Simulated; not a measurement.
For TlInTe2 (I4/mcm, No. 140), PBE-D3(BJ) (plane waves, PAW) gives:

| Item | Result |
|---|---|
| lattice constant a | 8.447 Å |
| c axis length | 7.188 Å |
| cohesive energy | 3.01 eV/atom |

What does r²SCAN+rVV10 (PAW) give for the same quantities?


- lattice constant a: 8.523 Å (rises by 0.9 %)
- lattice parameter c: 7.221 Å (increases by 0.5 %)
- cohesive energy: 2.98 eV/atom (drops by 0.03 eV/atom)

Changes are worked out from the printed values.

Unless a cell is named, each level is at its own relaxed cell (PBE-D3(BJ) 32.06, r²SCAN+rVV10 32.78 Å³/atom).

Levels without +SOC leave out spin–orbit coupling, which shifts energies and cells of such heavy elements.

Caveats: a distance lies near a switch of the dispersion term, which can move the cell (PBE-D3(BJ)). The program's density-functional and Hartree–Fock values are scalar-relativistic unless marked +SOC, with PAW data made under PBE.
